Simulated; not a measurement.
This script for a geometry optimisation of C4H3N, SMILES C#CN=C=C with the program's Python interface holds a mistake.

Script `opt.py`:
```python
"""Geometry optimisation of C4H3N."""

import dft as az
import numpy as np

geometry_ang = [
    ("C", (0.479, 1.1659, 1.9696)),
    ("C", (0.1088, 0.2061, 1.3762)),
    ("N", (-0.2783, -0.9223, 0.7417)),
    ("C", (-0.1775, -0.7699, -0.4119)),
    ("C", (-0.2654, -0.6597, -1.7177)),
    ("H", (0.7114, 2.1114, 2.477)),
    ("H", (0.647, -0.8646, -2.277)),
    ("H", (-1.1328, -0.3241, -2.2136)),
]
geometry = az.Crystal.molecule()
for symbol, xyz in geometry_ang:
    geometry = geometry.atom(symbol, xyz)

base = geometry.calculation()
base = base.basis(gaussian="def2-SVP")
base = base.functional("pbe0")
base = base.spin("collinear", total=2)
symbols = [site.symbol for site in geometry.cartesian_sites]
start = np.array([site.position_ang for site in geometry.cartesian_sites], dtype=float)
def progress(event):
    if event["event"] == "relax_step":
        row = event["data"]
        print(f"step {row['step']:3d}  E = {row['lagrangian_ev']:.6f} eV  max force {row['allowed_force_max_ev_ang']:.4f} eV/A")


report = base.relax(force_tolerance=0.01, max_steps=30).session().plan().execute(on_event=progress).report
end = np.array(report["positions_ang"])

for key in ("converged", "free_energy_ev", "reference_energy_ev", "n_frozen", "n_occupied", "n_virtual"):
    print(f"{key:22s} {report[key]}")

print("bond        before    after (A)")
for i, j in [(0, 1), (0, 5), (1, 2), (2, 3), (3, 4), (4, 6), (4, 7)]:
    d0, d1 = (np.linalg.norm(xyz[i] - xyz[j]) for xyz in (start, end))
    print(f"{symbols[i]}{i}-{symbols[j]}{j}".ljust(10), f"{d0:8.4f} {d1:8.4f}")

charges = report["charge_distribution"]
dipole = np.array(charges["dipole_moment_e_ang"]) * 4.803205
print("dipole (D): {:.3f} {:.3f} {:.3f}, length {:.3f}".format(*dipole, np.linalg.norm(dipole)))
print("atom  Mulliken   Lowdin")
for symbol, m, l in zip(symbols, charges["mulliken_charges_e"], charges["lowdin_charges_e"]):
    print(f"{symbol:4s} {m:9.3f} {l:8.3f}")
with open("c4h3n_opt.xyz", "w") as handle:
    handle.write(f"{len(symbols)}\nrelaxed C4H3N\n")
    handle.writelines(f"{s:2s} {x:11.6f} {y:11.6f} {z:11.6f}\n" for s, (x, y, z) in zip(symbols, end))
```

```console
$ python opt.py
step   1  E = -5667.053550 eV  max force 9.6708 eV/A
step   2  E = -5668.400861 eV  max force 3.3726 eV/A
step   3  E = -5668.866242 eV  max force 2.0373 eV/A
step   4  E = -5669.177773 eV  max force 1.0862 eV/A
step   5  E = -5669.546032 eV  max force 1.1224 eV/A
step   6  E = -5669.751882 eV  max force 1.2688 eV/A
step   7  E = -5669.881129 eV  max force 1.0876 eV/A
step   8  E = -5669.697256 eV  max force 6.1243 eV/A
step   9  E = -5670.027124 eV  max force 0.5465 eV/A
step  10  E = -5670.065501 eV  max force 0.3683 eV/A
step  11  E = -5670.107806 eV  max force 0.4848 eV/A
step  12  E = -5670.122662 eV  max force 0.2454 eV/A
step  13  E = -5670.127204 eV  max force 0.0944 eV/A
step  14  E = -5670.127338 eV  max force 0.2848 eV/A
step  15  E = -5670.127540 eV  max force 0.2099 eV/A
step  16  E = -5670.128536 eV  max force 0.0364 eV/A
step  17  E = -5670.128553 eV  max force 0.0124 eV/A
step  18  E = -5670.128565 eV  max force 0.0122 eV/A
step  19  E = -5670.128568 eV  max force 0.0027 eV/A
converged              True
free_energy_ev         -5670.128590358202
reference_energy_ev    -5670.128590358202
n_frozen               0
n_occupied             [18, 16]
n_virtual              [67, 69]
bond        before    after (A)
C0-C1        1.1876   1.2301
C0-H5        1.0979   1.0733
C1-N2        1.3512   1.2872
N2-C3        1.1680   1.2875
C3-C4        1.3134   1.3692
C4-H6        1.0896   1.0923
C4-H7        1.0540   1.0986
dipole (D): -0.154 -0.229 -0.408, length 0.493
atom  Mulliken   Lowdin
C       -0.435   -0.038
C        0.411   -0.113
N       -0.100    0.155
C       -0.016   -0.109
C       -0.078    0.035
H        0.048    0.035
H        0.089    0.016
H        0.082    0.018
```

The script ran to its end, but the result can't be trusted. Why?

The fault: the spin state is higher than the ground state's. The cap on steps that the faulty run carried goes too. The correction:

```diff
--- before
+++ after
@@ -22,3 +22,2 @@
 base = base.functional("pbe0")
-base = base.spin("collinear", total=2)
 symbols = [site.symbol for site in geometry.cartesian_sites]
@@ -31,3 +30,3 @@
 
-report = base.relax(force_tolerance=0.01, max_steps=30).session().plan().execute(on_event=progress).report
+report = base.relax(force_tolerance=0.01).session().plan().execute(on_event=progress).report
 end = np.array(report["positions_ang"])
```

After the fix:

`python opt.py` gives:
```text
step   1  E = -5671.195825 eV  max force 8.3009 eV/A
step   2  E = -5671.632655 eV  max force 1.0977 eV/A
step   3  E = -5671.618339 eV  max force 1.6368 eV/A
step   4  E = -5671.725057 eV  max force 0.6884 eV/A
step   5  E = -5671.773111 eV  max force 0.5920 eV/A
step   6  E = -5671.805997 eV  max force 1.1771 eV/A
step   7  E = -5671.837933 eV  max force 0.4236 eV/A
step   8  E = -5671.826063 eV  max force 0.5138 eV/A
step   9  E = -5671.848687 eV  max force 0.3625 eV/A
step  10  E = -5671.852888 eV  max force 0.0968 eV/A
step  11  E = -5671.853746 eV  max force 0.0559 eV/A
step  12  E = -5671.854120 eV  max force 0.0254 eV/A
step  13  E = -5671.854138 eV  max force 0.0177 eV/A
step  14  E = -5671.854249 eV  max force 0.0322 eV/A
step  15  E = -5671.854278 eV  max force 0.0133 eV/A
step  16  E = -5671.854289 eV  max force 0.0052 eV/A
converged              True
free_energy_ev         -5671.854312135144
reference_energy_ev    -5671.854312135144
n_frozen               0
n_occupied             [17, 17]
n_virtual              [68, 68]
bond        before    after (A)
C0-C1        1.1876   1.2140
C0-H5        1.0979   1.0734
C1-N2        1.3512   1.3250
N2-C3        1.1680   1.2244
C3-C4        1.3134   1.3098
C4-H6        1.0896   1.0926
C4-H7        1.0540   1.0926
dipole (D): 0.125 0.519 -1.029, length 1.159
atom  Mulliken   Lowdin
C       -0.471   -0.059
C        0.442   -0.107
N       -0.069    0.151
C        0.141   -0.010
C       -0.296   -0.099
H        0.043    0.035
H        0.106    0.044
H        0.106    0.044
```

It writes `c4h3n_opt.xyz`:
```text
8
relaxed C4H3N
C     0.474350    1.267258    2.295129
C     0.198192    0.452020    1.438988
N    -0.125735   -0.521513    0.600522
C    -0.193445   -0.614435   -0.618491
C    -0.299839   -0.827444   -1.906499
H     0.722471    2.002992    3.036298
H     0.559589   -1.183198   -2.479753
H    -1.243382   -0.632879   -2.421895
```

What to keep in mind:
- Total energies depend on the basis set; only differences at equal settings carry meaning.
- The end point is the stationary point reached from this start; no frequency run checks that it is a minimum, and the basis set is modest.
- The Löwdin charges here are taken after orthogonalising the functions within each atom; they differ from plain Löwdin charges, and their signs can be unphysical.
- Timing: 50 s on 1 thread of Arm Neoverse V1, on a shared host, peak memory 0.23 GiB.

(Lines on the test bed's own set-up are left out of the output.)
